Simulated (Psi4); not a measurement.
# CH6Si (SiMeH3) at CCSD(T)/def2-TZVP

Aim: the energy change on altering one bond length of CH6Si (SiMeH3) at CCSD(T)/def2-TZVP, from 2 runs. 

Program for the calculation: Psi4 1.11.

4 further runs of the same task are left out: 4 that didn't finish.

## (1) Starting point

CH6Si: 8 atoms, total charge 0, spin state singlet. As SMILES, `[H][Si]([H])([H])C`. The shape is that of a GFN2-xTB optimisation.

Bond lengths: Si1–C2 1.895 Å, C2–H3 1.086 Å, C2–H4 1.087 Å, C2–H5 1.087 Å, Si1–H6 1.465 Å, Si1–H7 1.465 Å, Si1–H8 1.465 Å. Some angles: Si1–C2–H3 111.3°, Si1–C2–H4 111.3°, Si1–C2–H5 111.3°, C2–Si1–H6 109.6°, C2–Si1–H7 109.6°, C2–Si1–H8 109.6°, H3–C2–H4 107.5°, H3–C2–H5 107.6°, H4–C2–H5 107.6°, H6–Si1–H7 109.4°.

## (2) The energy at CCSD(T)/def2-TZVP

File ch6si_ase.py:

```python
import numpy as np
from ase.calculators.psi4 import Psi4
from ase import Atoms

a = Atoms(['Si', 'C', 'H', 'H', 'H', 'H', 'H', 'H'], positions=[
    [-0.001940, 0.003040, -0.911630],
    [0.002260, -0.003450, 0.983790],
    [-1.007880, 0.045000, 1.380680],
    [0.551160, 0.846440, 1.380230],
    [0.466040, -0.905320, 1.373720],
    [1.377200, -0.025270, -1.405730],
    [-0.667430, 1.214970, -1.396360],
    [-0.719410, -1.175410, -1.404700],
])
calc = Psi4(atoms=a, method='ccsd(t)', basis='def2-TZVP', memory='1600MB', num_threads=1, charge=0, multiplicity=1, label='ch6si')
calc.psi4.set_options({'puream': True, 'e_convergence': 1e-09, 'd_convergence': 1e-08, 'scf_type': 'pk', 'num_frozen_docc': 6})
a.calc = calc

print(f'energy: {a.get_potential_energy():.6f} eV')
```

On the command line:

```
$ python ch6si_ase.py
```

ch6si.dat:

```text
[...]
  Running in c1 symmetry.
[...]
  Nuclear repulsion =   62.765006577323000
[...]
  Multiplicity = 1
[...]
  Nalpha       = 13
  Nbeta        = 13
[...]
    Number of basis functions: 104
[...]
   @RHF iter   1:  -330.23061618419985   -5.34820e-01   3.65872e-03 ADIIS/DIIS
[...]
   @RHF iter  10:  -330.31964346792586   -3.58114e-12   3.06516e-09 DIIS
[...]
    Orbital Energies [Eh]
    ---------------------
    Doubly Occupied:
       1A    -68.758512     2A    -11.205350     3A     -6.110009
       4A     -4.216330     5A     -4.216329     6A     -4.215875
       7A     -0.946245     8A     -0.701999     9A     -0.562387
      10A     -0.562199    11A     -0.473470    12A     -0.473443
      13A     -0.451495
[...]
  @RHF Final Energy:  -330.31964346792586
   => Energetics <=
    Nuclear Repulsion Energy =             62.7650065773229997
    One-Electron Energy =                -580.3820169329276268
    Two-Electron Energy =                 187.2973668876787769
    Total Energy =                       -330.3196434679258573
[...]
 Multipole Moments:
 ------------------------------------------------------------------------------------
     Multipole            Electronic (a.u.)      Nuclear  (a.u.)        Total (a.u.)
 ------------------------------------------------------------------------------------
 L = 1.  Multiply by 2.5417464519 to convert [e a0] to [Debye]
 Dipole X            :         -0.0023612            0.0030289            0.0006678
 Dipole Y            :          0.0041402           -0.0049554           -0.0008152
 Dipole Z            :         -1.3863463            1.6021305            0.2157842
 Magnitude           :                                                    0.2157867
[...]
      * MP2 total energy                      = -330.619454608583965
[...]
      * CCSD total energy                     = -330.661138332484427
[...]
      * CCSD(T) total energy                  = -330.671578598912333
```

On the terminal:

```text
energy: -8998.031973 eV
```

Wall time 57 s (1 thread of AMD EPYC 7R43 (Zen 3), shared host); peak memory 1.3 GiB.

## (3) The distorted shape at the same level

File calc.dat:

```
memory 1600 mb

molecule system {
  0 1
  Si    -0.002570     0.004014    -1.195992
  C      0.002260    -0.003450     0.983790
  H     -1.007880     0.045000     1.380680
  H      0.551160     0.846440     1.380230
  H      0.466040    -0.905320     1.373720
  H      1.376570    -0.024296    -1.690092
  H     -0.668060     1.215944    -1.680722
  H     -0.720040    -1.174436    -1.689062
  symmetry c1
}

set {
  reference       rhf
  puream          true
  e_convergence   1e-09
  d_convergence   1e-08
  scf_type        pk
  num_frozen_docc 6
}

energy_value, wavefunction = energy("ccsd(t)/def2-TZVP", return_wfn=True)
```

On the command line:

```
$ psi4 -i calc.dat -o calc.out -n 1
```

calc.out:

```text
[...]
  Running in c1 symmetry.
[...]
  Nuclear repulsion =   58.469450262915821
[...]
  Multiplicity = 1
[...]
  Nalpha       = 13
  Nbeta        = 13
[...]
    Number of basis functions: 104
[...]
   @RHF iter   1:  -330.21558649905796   -7.77922e-01   3.45359e-03 ADIIS/DIIS
[...]
   @RHF iter  10:  -330.29785972009961   -9.03810e-12   5.29444e-09 DIIS
[...]
    Orbital Energies [Eh]
    ---------------------
    Doubly Occupied:
       1A    -68.779359     2A    -11.219096     3A     -6.127149
       4A     -4.233657     5A     -4.233655     6A     -4.232679
       7A     -0.921208     8A     -0.707494     9A     -0.548347
      10A     -0.548154    11A     -0.483975    12A     -0.483949
      13A     -0.411105
[...]
  @RHF Final Energy:  -330.29785972009961
   => Energetics <=
    Nuclear Repulsion Energy =             58.4694502629158208
    One-Electron Energy =                -571.6749663474981844
    Two-Electron Energy =                 182.9076563644827047
    Total Energy =                       -330.2978597200996091
[...]
 Multipole Moments:
 ------------------------------------------------------------------------------------
     Multipole            Electronic (a.u.)      Nuclear  (a.u.)        Total (a.u.)
 ------------------------------------------------------------------------------------
 L = 1.  Multiply by 2.5417464519 to convert [e a0] to [Debye]
 Dipole X            :         -0.0034100            0.0036395            0.0002295
 Dipole Y            :          0.0057088           -0.0058994           -0.0001906
 Dipole Z            :         -1.8504612            1.8777327            0.0272715
 Magnitude           :                                                    0.0272732
[...]
      * MP2 total energy                      = -330.598096004314186
[...]
      * CCSD total energy                     = -330.640577525560673
[...]
      * CCSD(T) total energy                  = -330.651560352210765
[...]
```

It took 55 s on 1 thread of AMD EPYC 7R43 (Zen 3), shared host; peak memory 1.2 GiB.

## (4) Outcome

At CCSD(T)/def2-TZVP, 6 core orbitals frozen:

```
                                                          quantity          value
                                         first shape: total energy  -330.67158 Eh
                  first shape: HOMO energy (Hartree–Fock orbitals)      -12.29 eV
                  first shape: LUMO energy (Hartree–Fock orbitals)        3.22 eV
                first shape: HOMO–LUMO gap (Hartree–Fock orbitals)       15.51 eV
          first shape: correlation energy (6 core orbitals frozen)     -351.9 mEh
                                       first shape: (T) correction     -10.44 mEh
                                        first shape: T1 diagnostic          0.010
                                     distorted shape: total energy  -330.65156 Eh
              distorted shape: HOMO energy (Hartree–Fock orbitals)      -11.19 eV
              distorted shape: LUMO energy (Hartree–Fock orbitals)        3.07 eV
            distorted shape: HOMO–LUMO gap (Hartree–Fock orbitals)       14.25 eV
      distorted shape: correlation energy (6 core orbitals frozen)     -353.7 mEh
                                   distorted shape: (T) correction     -10.98 mEh
                                    distorted shape: T1 diagnostic          0.010
energy change with the Si1–C2 bond stretched from 1.895 to 2.180 Å       0.545 eV
```

**Reading.** With the Si1–C2 bond stretched from 1.895 to 2.180 Å the energy rises by 0.54 eV (52.6 kJ/mol). The first shape isn't relaxed at this level, so the change isn't measured from a minimum. The triples (first shape) make up 3.0 % of the correlation energy. The triples (distorted shape) make up 3.1 % of the correlation energy.
